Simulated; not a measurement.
Consider the formal loss of a carbene: `CC#CCCC` → `C#CCCC` + `[CH2]` (triplet).

Isolated molecules relaxed with PBE0-D4/def2-TZVP; ΔE leaves out vibrations. CCSD(T)/CBS adds triple-zeta CCSD(T) − MP2 to the extrapolated MP2 energy (def2 sets, frozen cores). This one scheme is used for every species. DFT in def2-TZVPP. Triplets are unrestricted, without spin–orbit coupling. Each species was taken in one conformer, which may not be the lowest.

```csv
level,ΔE (kJ/mol)
BHLYP-D4,439.6
CAM-B3LYP-D4,455.1
r2SCAN,435.1
HF/def2-TZVPP,309.7
```

**Question.** What does CCSD(T)/CBS give? (Estimate.)

**Answer.** The calculation gave: +453.9 kJ/mol. The listed levels differ from it by -14.3, 1.2, -18.8, -144.2 kJ/mol.

Largest T1 diagnostic among the species: 0.011.

From PBE to PBE0 (25 % exact exchange), in def2-TZVPP and without D4, ΔE moves by −7.8 kJ/mol. The D4 term adds +9.2 kJ/mol with B3LYP and +5.1 kJ/mol with PBE0; it sums over pairs of atoms, weighted by their polarisabilities, and B3LYP, whose exchange is more repulsive, gets the larger term. Leaving LDA and LC-ωPBE aside and taking each functional with its dispersion term where it has one, the values, not all of them listed here, spread over 34.0 kJ/mol, from r2SCAN0-D4 to ωB97X-V. LDA lies +75.2 kJ/mol from PBE without D4.

B3LYP here is the variant with VWN-RPA as its local correlation; programs differ in this.

CCSD(T)/CBS has its own doubt, a few kJ/mol and more with outer-core shells, so smaller differences from it don't rank the levels.

Wall times of runs on species here (3 to 16 atoms): LC-wPBE/def2-TZVPP single point (3 runs), 0.55 to 6.5 s each on 2 to 4 threads, plus one NVIDIA H100 GPU for one of the runs; PBE0-D4/def2-TZVP vibrational analysis (3 runs), 1.9 s to 2.6 min each on 2 to 4 threads, plus one NVIDIA H100 GPU for one of the runs. They ran on AMD EPYC 7R13 or Arm Neoverse V1. The hosts and some GPUs were shared with other jobs. The program was a development build.
